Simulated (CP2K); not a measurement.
# BCl2 (SMILES Cl[B]Cl) at UPBE/def2-TZVP

What is the energy change on altering one bond length of BCl2 at UPBE/def2-TZVP? 

The calculation is run with CP2K 2026.2.

3 further runs of the same task are left out: 1 that didn't finish, 2 set aside as unsound or not needed.

**1. The structure to begin with**

BCl2 has 3 atoms, charge 0, and is taken as a doublet. As SMILES, `Cl[B]Cl`. The shape is that of a PBE0-D4/def2-TZVP optimisation.

Bond lengths: Cl1–B2 1.720 Å, B2–Cl3 1.720 Å. Angles: Cl1–B2–Cl3 125.4°.

**2. A single-point energy at UPBE/def2-TZVP**

The input, gas.inp:

```
&GLOBAL
  PROJECT gas
  RUN_TYPE ENERGY
  PRINT_LEVEL MEDIUM
&END GLOBAL

&FORCE_EVAL
  METHOD QS
  &DFT
    BASIS_SET_FILE_NAME ./def2_tzvp.basis
    POTENTIAL_FILE_NAME POTENTIAL
    CHARGE 0
    MULTIPLICITY 2
    UKS T
    &QS
      METHOD GAPW
      EPS_DEFAULT 1.0E-10
    &END QS
    ! real-space grids
    &MGRID
      CUTOFF 280
      REL_CUTOFF 50
      NGRIDS 4
    &END MGRID
    &POISSON
      PERIODIC NONE
      POISSON_SOLVER MULTIPOLE
    &END POISSON
    ! self-consistent field
    &SCF
      SCF_GUESS ATOMIC
      EPS_SCF 1.0E-06
      MAX_SCF 30
      &OT ON
        MINIMIZER DIIS
        PRECONDITIONER FULL_ALL
      &END OT
      &OUTER_SCF
        EPS_SCF 1.0E-06
        MAX_SCF 5
      &END OUTER_SCF
    &END SCF
    ! exchange and correlation
    &XC
      &XC_FUNCTIONAL
        &GGA_X_PBE
        &END GGA_X_PBE
        &GGA_C_PBE
        &END GGA_C_PBE
      &END XC_FUNCTIONAL
    &END XC
    ! extra output
    &PRINT
      &MOMENTS
        PERIODIC F
        REFERENCE COM
        MAX_MOMENT 1
      &END MOMENTS
      &MO_CUBES
        NLUMO 3
        NHOMO -1
        WRITE_CUBE F
      &END MO_CUBES
      &LOWDIN ON
      &END LOWDIN
      &HIRSHFELD OFF
      &END HIRSHFELD
    &END PRINT
  &END DFT
  ! structure
  &SUBSYS
    &CELL
      ABC [angstrom] 7.8 10 7.5
      PERIODIC NONE
    &END CELL
    &COORD
      UNIT bohr
      Cl     0.7020333    -2.8829662     0.0566918
      B     -0.8766439    -0.0950532    -0.4854706
      Cl     0.1540127     2.8555651     0.4038345
    &END COORD
    &TOPOLOGY
      &CENTER_COORDINATES
      &END CENTER_COORDINATES
    &END TOPOLOGY
    &KIND Cl
      BASIS_SET def2-TZVP
      POTENTIAL ALL
      LEBEDEV_GRID 194
      RADIAL_GRID 100
    &END KIND
    &KIND B
      BASIS_SET def2-TZVP
      POTENTIAL ALL
      LEBEDEV_GRID 194
      RADIAL_GRID 100
    &END KIND
  &END SUBSYS
&END FORCE_EVAL
```

Command:

```
$ OMP_NUM_THREADS=1 cp2k.psmp gas.inp > gas.out
```

The log of the run:

```text
CP2K| version string:                                       CP2K version 2026.2
[...]
 GLOBAL| Method name                                                        CP2K
[...]
 GLOBAL| Run type                                                         ENERGY
[...]
 DFT| Spin unrestricted (spin-polarized) Kohn-Sham calculation               UKS
 DFT| Multiplicity                                                             2
[...]
 DFT| Charge                                                                   0
[...]
 FUNCTIONAL| GGA_X_PBE:
[...]
 FUNCTIONAL| GGA_C_PBE:
[...]
 QS| Method:                                                                GAPW
[...]
 QS| Density cutoff [a.u.]:                                                140.0
[...]
 QS| Relative density cutoff [a.u.]:                                        25.0
[...]
                             - Atoms:                                          3
[...]
                             - Spherical basis functions:                    105
[...]
 Number of electrons:                                                         20
[...]
     1 OT DIIS     0.15E+00    1.1     0.22589273      -898.7383926233 -8.99E+02
[...]
    17 OT DIIS     0.15E+00    1.2     0.00000060      -944.8734106988 -1.75E-09
  *** SCF run converged in    17 steps ***
[...]
  Overlap energy of the core charge distribution:               0.00000273970633
  Self energy of the core charge distribution:               -413.93719060222548
  Core Hamiltonian energy:                                   -537.79915025053833
  Hartree energy:                                              69.77797554963004
  Exchange-correlation energy:                                -11.70782613980273
[...]
                     Mulliken Population Analysis
 #  Atom  Element  Kind  Atomic population (alpha,beta) Net charge  Spin moment
       1     Cl       1         8.550342     8.494750    -0.045092     0.055592
       2     B        2         2.899236     2.010380     0.090384     0.888856
       3     Cl       1         8.550422     8.494870    -0.045292     0.055552
 # Total charge and spin       20.000000    19.000000     0.000000     1.000000
[...]
  Dipole moment [Debye]
    X=  0.3987708E+00 Y=  0.2437661E-01 Z=  0.2180467E+00  Total=      0.4551447
[...]
 WARNING : did not converge in ot_eigensolver
 number of iterations          299  exceeded maximum
 current gradient / target gradient   3.5664475181951792E-004  /    1.0000000000000001E-005
[...]
 WARNING : did not converge in ot_eigensolver
 number of iterations          299  exceeded maximum
 current gradient / target gradient   1.2258467801234943E-004  /    1.0000000000000001E-005
[...]
 HOMO - LUMO gap [eV] :    5.215846
 ENERGY| Total FORCE_EVAL ( QS ) energy [hartree]           -944.873410698787325
[...]
```

It took 58 s on 1 thread of Arm Neoverse V2, shared host; peak memory 0.47 GiB.

**3. The distorted shape, same level**

The input, run.inp:

```
&GLOBAL
    PROJECT_NAME run
    RUN_TYPE ENERGY
    PRINT_LEVEL MEDIUM
&END GLOBAL

&FORCE_EVAL
    METHOD QUICKSTEP
    &DFT
        BASIS_SET_FILE_NAME ./def2_tzvp.basis
        POTENTIAL_FILE_NAME POTENTIAL
        MULTIPLICITY 2
        UKS T
        &QS
            METHOD GAPW
            EPS_DEFAULT 1.0E-10
        &END QS
        &MGRID
            CUTOFF 280
            REL_CUTOFF 50
            NGRIDS 4
        &END MGRID
        &POISSON
            PERIODIC NONE
            POISSON_SOLVER MULTIPOLE
        &END POISSON
        &SCF
            SCF_GUESS ATOMIC
            EPS_SCF 1.0E-06
            MAX_SCF 50
            &OT
                MINIMIZER CG
                PRECONDITIONER FULL_ALL
            &END OT
            &OUTER_SCF
                EPS_SCF 1.0E-06
                MAX_SCF 10
            &END OUTER_SCF
        &END SCF
        &XC
            &XC_FUNCTIONAL
                &GGA_X_PBE
                &END GGA_X_PBE
                &GGA_C_PBE
                &END GGA_C_PBE
            &END XC_FUNCTIONAL
        &END XC
        &PRINT
            &MOMENTS
                PERIODIC F
                REFERENCE COM
                MAX_MOMENT 1
            &END MOMENTS
            &MO_CUBES
                NLUMO 3
                NHOMO -1
                WRITE_CUBE F
            &END MO_CUBES
            &LOWDIN ON
            &END LOWDIN
            &HIRSHFELD OFF
            &END HIRSHFELD
        &END PRINT
    &END DFT
    &SUBSYS
        &CELL
            ABC 7.8 10.8 7.7
            PERIODIC NONE
        &END CELL
        &COORD
            UNIT bohr
            Cl     0.1867314    -4.3581998    -0.3879381
            B     -1.3919458    -1.5702868    -0.9301005
            Cl     0.1540127     2.8555651     0.4038345
        &END COORD
        &TOPOLOGY
            &CENTER_COORDINATES
            &END CENTER_COORDINATES
        &END TOPOLOGY
        &KIND Cl
            BASIS_SET def2-TZVP
            POTENTIAL ALL
            LEBEDEV_GRID 194
            RADIAL_GRID 100
        &END KIND
        &KIND B
            BASIS_SET def2-TZVP
            POTENTIAL ALL
            LEBEDEV_GRID 194
            RADIAL_GRID 100
        &END KIND
    &END SUBSYS
&END FORCE_EVAL
```

Command:

```
$ OMP_NUM_THREADS=1 cp2k.psmp run.inp > run.out
```

The log of the run:

```text
CP2K| version string:                                       CP2K version 2026.2
[...]
 GLOBAL| Method name                                                        CP2K
[...]
 GLOBAL| Run type                                                         ENERGY
[...]
 DFT| Spin unrestricted (spin-polarized) Kohn-Sham calculation               UKS
 DFT| Multiplicity                                                             2
[...]
 DFT| Charge                                                                   0
[...]
 FUNCTIONAL| GGA_X_PBE:
[...]
 FUNCTIONAL| GGA_C_PBE:
[...]
 QS| Method:                                                                GAPW
[...]
 QS| Density cutoff [a.u.]:                                                140.0
[...]
 QS| Relative density cutoff [a.u.]:                                        25.0
[...]
                             - Atoms:                                          3
[...]
                             - Spherical basis functions:                    105
[...]
 Number of electrons:                                                         20
[...]
     1 OT CG       0.15E+00    1.2     0.21644828      -899.3396590553 -8.99E+02
[...]
    12 OT CG       0.21E+00    1.3     0.00000051      -944.7898777746 -1.07E-09
  *** SCF run converged in    12 steps ***
[...]
  Overlap energy of the core charge distribution:               0.00000137051284
  Self energy of the core charge distribution:               -413.93719060222548
  Core Hamiltonian energy:                                   -538.13870788503709
  Hartree energy:                                              70.12470985892554
  Exchange-correlation energy:                                -11.55468598194090
[...]
                     Mulliken Population Analysis
 #  Atom  Element  Kind  Atomic population (alpha,beta) Net charge  Spin moment
       1     Cl       1         8.483498     8.446563     0.069940     0.036935
       2     B        2         2.713662     2.085161     0.201177     0.628501
       3     Cl       1         8.802840     8.468277    -0.271117     0.334564
 # Total charge and spin       20.000000    19.000000     0.000000     1.000000
[...]
  Dipole moment [Debye]
    X= -0.2854849E+00 Y= -0.4038135E+01 Z= -0.6204374E+00  Total=      4.0954830
[...]
 WARNING : did not converge in ot_eigensolver
 number of iterations          299  exceeded maximum
 current gradient / target gradient   5.7594618082724241E-005  /    1.0000000000000001E-005
[...]
 HOMO - LUMO gap [eV] :    1.493686
 ENERGY| Total FORCE_EVAL ( QS ) energy [hartree]           -944.789877774634306
[...]
```

Run time: 2 min. Hardware: 1 thread of Arm Neoverse V2, shared host; peak memory 0.52 GiB.

**4. Outcome**

At UPBE/def2-TZVP:

```
                                                          quantity          value
                                         first shape: total energy  -944.87341 Eh
                                        first shape: dipole moment         0.46 D
                   first shape: HOMO energy (highest over α and β)       -5.01 eV
                    first shape: LUMO energy (lowest over α and β)       -2.85 eV
                                                 first shape: ⟨S²⟩          0.753
                                     distorted shape: total energy  -944.78988 Eh
                                    distorted shape: dipole moment         4.10 D
               distorted shape: HOMO energy (highest over α and β)       -6.64 eV
                distorted shape: LUMO energy (lowest over α and β)       -5.19 eV
                                             distorted shape: ⟨S²⟩          0.762
energy change with the B2–Cl3 bond stretched from 1.720 to 2.579 Å       2.273 eV
```

**Reading.** With the B2–Cl3 bond stretched from 1.720 to 2.579 Å the energy rises by 2.27 eV (219 kJ/mol). The first shape isn't relaxed at this level, so the change isn't measured from a minimum.
